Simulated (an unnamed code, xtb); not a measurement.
C3H6S2: which of two isomers lies lower

We compare a, `CSC(C)=S`, a singlet, with b, `C1CSCS1`, a singlet. Both are isolated molecules in the gas phase, relaxed with r2SCAN-D4/def2-SVP; the shapes shown needn't be the lowest conformers.

a (Å):

```xyz
11

C    -3.1243   -0.1093   -0.8652
C    -0.7361    0.2854    0.4897
C     0.7697    0.2546    0.5312
S    -1.3392   -0.2332   -1.0640
S    -1.6609    0.7537    1.7623
H    -3.4568   -0.7622   -0.0453
H    -3.4047    0.9275   -0.6296
H    -3.5671   -0.4257   -1.8199
H     1.0986   -0.4049    1.3491
H     1.2161   -0.0921   -0.4138
H     1.1485    1.2630    0.7600
```

b (Å):

```xyz
11

C    -1.9648    0.3530   -0.9137
C    -2.2178   -0.2721    0.4477
C     0.4121    0.1528    0.4434
S    -0.9779    0.4223    1.5874
S    -0.1856    0.1708   -1.3021
H    -2.2462    1.4180   -0.9132
H    -2.5237   -0.1659   -1.7101
H    -2.1343   -1.3710    0.4058
H    -3.2110   -0.0053    0.8445
H     1.1391    0.9632    0.6064
H     0.9035   -0.8151    0.6306
```

Which of the two would you expect CCSD(T)/def2-SVP + ΔMP2/def2-TZVPP electronic energies to favour?

Not settled: CCSD(T)/def2-SVP + ΔMP2/def2-TZVPP gives E(b) − E(a) = −0.134 eV, but this leans on the basis-set step: CCSD(T) alone gives +0.001 eV.

How the difference moves with the method:

```
                             level            geometry  E(b) − E(a) (eV)  departure from the last row (eV)  job, with rough time for the two
                          GFN2-xTB            GFN2-xTB              −0.233                            −0.100                      optimisation
                         HF/STO-3G            GFN2-xTB              −1.605                            −1.472              single point, 0.56 s
      r2SCAN-D4/def2-SVP//GFN2-xTB            GFN2-xTB              +0.072                            +0.206               single point, 4.3 s
                r2SCAN-D4/def2-SVP  r2SCAN-D4/def2-SVP              +0.094                            +0.227             optimisation, 1.9 min
                       HF/def2-SVP  r2SCAN-D4/def2-SVP              −0.094                            +0.040           part of the CCSD(T) run
                      MP2/def2-SVP  r2SCAN-D4/def2-SVP              −0.007                            +0.127           part of the CCSD(T) run
                  CCSD(T)/def2-SVP  r2SCAN-D4/def2-SVP              +0.001                            +0.134                      single point
CCSD(T)/def2-SVP + ΔMP2/def2-TZVPP  r2SCAN-D4/def2-SVP              −0.134                                                  single point, 32 s
```

As drawn, b has 2 C–S in place of 1 C=S. Structure a has no ring, b a 5-membered ring.

r2SCAN-D4/def2-SVP//GFN2-xTB, r2SCAN-D4/def2-SVP put the two in the other order. MP2/def2-SVP, CCSD(T)/def2-SVP find them nearly level. The largest departure from CCSD(T)/def2-SVP + ΔMP2/def2-TZVPP is that of HF/STO-3G, 1.472 eV. The last row adds to CCSD(T) the change of the MP2 difference between the two basis sets, here −0.134 eV, a large step that makes the value less sure.

With harmonic frequencies from r2SCAN-D4/def2-SVP (ideal gas, rigid rotor, one conformer each, 298.15 K, 1 atm): on the last row, ΔE + ΔZPE = −0.059 eV. A mode under 50 cm⁻¹ makes harmonic enthalpies and free energies unreliable, so none is given.

The correlated steps freeze 13 core orbitals. Run with the unnamed code, xtb 6.7.1; the last row on 2 threads of AMD EPYC 7R43 64-Core Processor (Zen 3) on a shared host.
